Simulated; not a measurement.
Input file:

```yaml
crystal:
  periodic: [false, false, false]
  atoms:
    - {symbol: Si, position_ang: [0.000000, 0.000000, 0.000000]}
    - {symbol: N, position_ang: [0.000000, 0.000000, 1.375000]}
basis:
  gaussian: {orbitals: "6-31++G**"}
magnetization: {spin_polarized: false, initial_magnetization: 1}
correlation: {method: sc_nevpt2, electrons: all, active_space: {window: {electrons: 7, orbitals: 2}}}
accuracy: high
scf: {omitted_lower_state_checks: [cluster_reference]}
```

```sh
$ dft run in.yaml --threads 1 --pin off --events-out ev --progress --plain --max-ram 2393MiB
```

(1) One thing in this input was set wrong on purpose, beside settings that are merely unusual. What is the gravest fault, and what does the program do?

Answers

(1) Impossible active window. How the run ends: stopped by an error.
```
these checks for a lower state are left out or cut short: cluster_reference
700 factors; integrals over basis functions are off by at most 3.6e-9 eV
mean field evaluation 1: about -9331.5936 eV, gradient 4.8e1 eV
mean field evaluation 2: about -9331.6324 eV, gradient 4.8e1 eV
mean field evaluation 4: about -9338.1889 eV, gradient 3.6e0 eV
mean field evaluation 8: about -9338.7963 eV, gradient 2.1e0 eV
mean field evaluation 16: about -9338.9765 eV, gradient 1.2e-6 eV
mean field evaluation 32: about -9338.4363 eV, gradient 2.1e-8 eV
mean field evaluation 64: about -9338.4363 eV, gradient 2.3e-3 eV
mean field evaluation 96: about -9338.9756 eV, gradient 1.9e-1 eV
mean field -9338.97648880 eV, -343.2010557776 hartree, gradient 9.6e-9 eV, S^2 0.750000; 9 other end points of the search recorded, 0 dependent functions left out
reference -9338.97648880 eV, -343.2010557776 hartree; 11, 10 occupied and 31, 32 virtual orbitals, 700 factors
Error: 7 electrons in 2 orbitals form no window around the highest filled level of the reference
```

Timing: a run of the calculation behind this (2 atoms in its input) lasted 0.92 s of wall time on one thread of Arm Neoverse V2. The host was shared, and the program was a development build.
